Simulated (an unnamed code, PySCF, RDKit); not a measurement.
Isomers of C2H5NO. Gas-phase values, no solvent. One relaxed conformer stands for each flexible species; it need not be the lowest. Strings in code marks are SMILES.

Quantity: electronic energy of isomers of C2H5NO relative to `CC(N)=O`, in eV. Force-field values (RDKit) are differences of steric energies, which aren't made for comparing isomers with other bonds.

Level 1: frozen-core CCSD(T)/cc-pVTZ // B3LYP-D3(BJ)/def2-TZVP (unnamed code)
Level 2: B3LYP-D3(BJ)/def2-TZVP (PySCF)
Level 3: PBE-D3(BJ)/def2-TZVP // B3LYP-D3(BJ)/def2-TZVP (PySCF)
Level 4: UFF, relaxed from the DFT geometry (RDKit)

```tsv
species	level 2	level 3	level 4
`C1NCO1`	2.38	2.31	3.12
`C=NCO` (C–N–C–O torsion -130°, N–C–O–H torsion -47°)	1.67	1.72	0.026
`[H]/N=C(/C)O` (N–C–O–H torsion 0°)	0.68	0.67	0.025
`C=C(N)O`	1.15	1.14	-0.013
`[H]/N=C\OC` (C–O–C–N torsion 0°)	1.29	1.31	0.081
```

Question: What does level 1 give for each, and how far do the other levels lie from it on average?

Answer: 
- `C1NCO1`: 2.20
- `C=NCO` (C–N–C–O torsion -130°, N–C–O–H torsion -47°): 1.55
- `[H]/N=C(/C)O` (N–C–O–H torsion 0°): 0.56
- `C=C(N)O`: 1.07
- `[H]/N=C\OC` (C–O–C–N torsion 0°): 1.22
Mean absolute difference from level 1, which has limits of its own, over these rows (drawn at random from the members that have all these levels): level 2 0.113 eV, level 3 0.110 eV, level 4 1.04 eV.
